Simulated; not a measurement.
The input, for the program:

```yaml
crystal:
  periodic: [false, false, false]
  atoms:
    - {symbol: Al, position_ang: [0.000000, 0.000000, 0.253900]}
    - {symbol: Ga, position_ang: [0.000000, 0.000000, -2.089700]}
    - {symbol: H, position_ang: [0.000000, 0.000000, 1.835800]}
basis:
  gaussian: {orbitals: def2-SVPD}
total_charge: 1
magnetization: {spin_polarized: false, initial_magnetization: 4}
correlation: {active_space: {window: {electrons: 6, orbitals: 6}, states: [{multiplicity: 6, weights: [0]}]}}
scf: {lower_state_search: off}
```

```sh
$ dft run in.yaml --threads 1 --pin off --events-out ev --progress --plain --max-ram 2393MiB
```

(1) One thing in this input was set wrong on purpose, beside settings that are merely unusual. What is the gravest fault, and what does the program do?

Answers

(1) Impossible set of states or weights. How the run ends: refused.
```
Error: set 0 asks for 1 states and needs as many positive weights; it has [0.0]
```

Run time: the run behind this (3 atoms in its input) lasted 0.03 s of wall time on one thread of Arm Neoverse V1. The host was shared, and the program was a development build.
